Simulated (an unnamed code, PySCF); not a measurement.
Species: BH3, charge 0, multiplicity 1. SMILES: B
Geometry: optimised at B3LYP-D3(BJ)/def2-TZVP (unnamed code).


Quantity: enthalpy of formation at 298 K (from the atomisation energy, B3LYP-D3(BJ)/def2-TZVP harmonic zero-point and thermal terms from PySCF, and the atoms' enthalpies of formation in the G2/97 table, which holds older values for B and Si; no spin-orbit terms, and no core term in the frozen-core levels), in kJ/mol. Correlated levels leave the core frozen unless marked. UHF or UKS for open shells. No spin-orbit coupling. No relativistic terms. The coupled-cluster limit lacks core correlation, which all-electron functionals hold. CBS(X,Y): correlation extrapolated as X^-3; Hartree-Fock from the larger set (for Q and 5 zeta extrapolated as (X+1)exp(-9√X)).

| level | program | enthalpy of formation at 298 K (kJ/mol) |
|---|---|---|
| HF/cc-pVQZ | unnamed code | 313.5 |
| HF/def2-QZVPP | unnamed code | 313.3 |
| BP86-D4/def2-TZVPD | PySCF + dftd4 | 84.4 |
| MP2/def2-SVP | unnamed code | 158.2 |
| RI-MP2/CBS(aug-cc-pVTZ,aug-cc-pVQZ) | unnamed code | 113.2 |
| CCSD(T)/CBS(cc-pVTZ,cc-pVQZ) | unnamed code | 109.4 |
| CCSD(T)/CBS(cc-pVQZ,cc-pV5Z) | unnamed code | 110.9 |
